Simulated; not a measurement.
The input, for the program:

```yaml
crystal:
  periodic: [false, false, false]
  atoms:
    - {symbol: B, position_ang: [0.000000, 0.000000, 0.207806]}
    - {symbol: Be, position_ang: [0.000000, 0.000000, -1.605007]}
    - {symbol: H, position_ang: [0.000000, 0.000000, 1.397201]}
basis:
  gaussian: {orbitals: cc-pVDZ}
total_charge: 1
magnetization: {spin_polarized: true, initial_magnetization: 1}
hamiltonian: {pseudopotentials: {relativity: none}}
correlation: {method: bccd_t, electrons: outside_noble_gas}
output: {forces: true}
```

```sh
$ dft run in.yaml --threads 1 --pin off --events-out ev --progress --plain --max-ram 2393MiB
```

(1) Roughly how long does this take on 1 thread of AMD EPYC 9B45, shared host, and how much host memory?

```
307 factors; integrals over basis functions are off by at most 1.1e-3 eV
mean field evaluation 1: about -1073.4205 eV, gradient 9.3e0 eV
mean field evaluation 2: about -1073.4363 eV, gradient 9.3e0 eV
mean field evaluation 4: about -1074.4269 eV, gradient 1.1e0 eV
mean field evaluation 8: about -1074.4943 eV, gradient 1.7e-1 eV
mean field evaluation 16: about -1074.4950 eV, gradient 6.3e-1 eV
mean field evaluation 32: about -1074.7946 eV, gradient 1.1e-3 eV
mean field evaluation 64: about -1074.4966 eV, gradient 1.8e-5 eV
mean field evaluation 96: about -1074.4956 eV, gradient 1.2e-1 eV
mean field evaluation 128: about -1074.4966 eV, gradient 3.3e-3 eV
mean field evaluation 160: about -1070.1433 eV, gradient 9.8e-2 eV
mean field evaluation 192: about -1074.4938 eV, gradient 3.9e-1 eV
mean field evaluation 224: about -1064.1258 eV, gradient 4.9e-3 eV
mean field evaluation 256: about -1070.2006 eV, gradient 1.2e0 eV
mean field -1074.79455630 eV, -39.4979714221 hartree, gradient 1.6e-6 eV, S^2 0.750449; 8 other end points of the search recorded, 0 dependent functions left out
determinant -1074.79455630 eV, -39.4979714221 hartree, with singles and doubles -1077.05152619 eV, -39.5809135357 hartree
determinant -1074.49659386 eV, -39.4870215044 hartree, with singles and doubles -1077.06050978 eV, -39.5812436766 hartree
determinant -1074.79455630 eV, -39.4979714221 hartree, with singles and doubles -1077.03117143 eV, -39.5801655119 hartree
determinant -1074.49659386 eV, -39.4870215044 hartree, with singles and doubles -1077.04132246 eV, -39.5805385554 hartree
2 core orbitals not correlated: weight in the atoms' cores, before any rotation towards them, 1.000 or more for the frozen orbitals, at most 0.000 for the correlated occupied ones
reference -1074.49659386 eV, -39.4870215044 hartree; 3, 2 occupied and 28, 29 virtual orbitals, 307 factors
second order -1.93114807 eV of doubles, -0.00000000 eV of singles
cycle   1  -2.54365474 eV  change    1.1e-3 eV  update   2.2e-3
cycle   2  -2.54275998 eV  change    8.9e-4 eV  update   9.4e-4
cycle   3  -2.54262232 eV  change    1.4e-4 eV  update   5.5e-4
cycle   4  -2.54277354 eV  change   -1.5e-4 eV  update   2.3e-4
cycle   5  -2.54278022 eV  change   -6.7e-6 eV  update   9.2e-5
cycle   6  -2.54276994 eV  change    1.0e-5 eV  update   3.8e-5
cycle   7  -2.54277426 eV  change   -4.3e-6 eV  update   1.4e-5
cycle   8  -2.54277770 eV  change   -3.4e-6 eV  update   4.8e-6
cycle   9  -2.54277810 eV  change   -4.1e-7 eV  update   1.5e-6
cycle  10  -2.54277799 eV  change    1.1e-7 eV  update   4.6e-7
perturbative correction -0.06281549 eV, -0.0023084266 hartree
the calculation of the forces begins
Total energy: -1077.10218734 eV, -39.5827752986 hartree
Atom 0 at     0.000000     0.000000     0.207806 Å, force     0.000000     0.000000    -0.786769 eV/Å
Atom 1 at     0.000000     0.000000    -1.605007 Å, force    -0.000000    -0.000000     0.673250 eV/Å
Atom 2 at     0.000000     0.000000     1.397201 Å, force    -0.000000    -0.000000     0.113519 eV/Å
Dipole moment:     0.000000     0.000000    -1.078452 e Å
```

Forces (eV/Å):
```
B    0.000  0.000 -0.787
Be   0.000  0.000  0.673
H    0.000  0.000  0.114
```

Results:

(1) 0.9 s wall and 0.13 GiB.
